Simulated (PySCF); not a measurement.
Gas-phase reaction: C4H10 (n-butane) = C4H8 (1-butene) + 2 H

Energies from PySCF, thermal terms from the rigid-rotor harmonic-oscillator model, ideal gas at 1 bar. 'Table' is the NASA 1993 thermochemical table (part measured, part estimated). † marks an energy on the PBE0/def2-TZVP geometry and frequencies. CCSD(T) freezes the core. Open shells (unrestricted): H (multiplicity 2); the rest are closed-shell singlets. CCSD(T) isn't extrapolated to the basis-set limit.

PBE0/def2-SVP† gives ΔH°(298 K) = 559.6 kJ.

Q: What does CCSD(T)/def2-SVP† give, and where does the table lie?

A: CCSD(T)/def2-SVP†: 548.6 kJ. Table: 561.2 kJ.
